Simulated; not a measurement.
1T (CdI2-type) ZrTe₂ was calculated with PBE-D4 (PAW).

Numerical settings: plane-wave cutoff 520 eV, 18×18×8 k mesh (along the axes of the cell as run), Fermi–Dirac smearing 0.05 eV, scalar-relativistic PAW data made under PBE.

Response to compression and expansion:

Shape and atoms are relaxed at each volume.

| V (Å³/atom) | P (GPa) | c (Å) | a (Å) |
|---|---|---|---|
| 27.828 | 1.46 | 6.502 | 3.851 |
| 28.407 | 0.65 | 6.549 | 3.876 |
| 28.987 | 0.00 | 6.605 | 3.899 |
| 29.567 | -0.59 | 6.662 | 3.921 |
| 30.147 | -1.03 | 6.730 | 3.939 |

Note: the relaxation could not lower the start's symmetry, so the cell can be a saddle point above a distorted one; the bulk modulus comes from volumes at which shape and atoms were relaxed.
